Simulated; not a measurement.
## α-quartz (SiO2): polycrystal shear modulus by level of theory

No measured modulus is used here.

Q: Put these levels in order of the polycrystal shear modulus that they give for α-quartz (SiO2) at its measured cell, smallest first: PBE, LDA.

A: LDA (38.0 GPa), PBE (42.2 GPa)

Both values are at the measured cell, not at each level's own equilibrium cell. The program's density-functional and Hartree–Fock values are scalar-relativistic unless marked +SOC, with PAW data made under PBE.
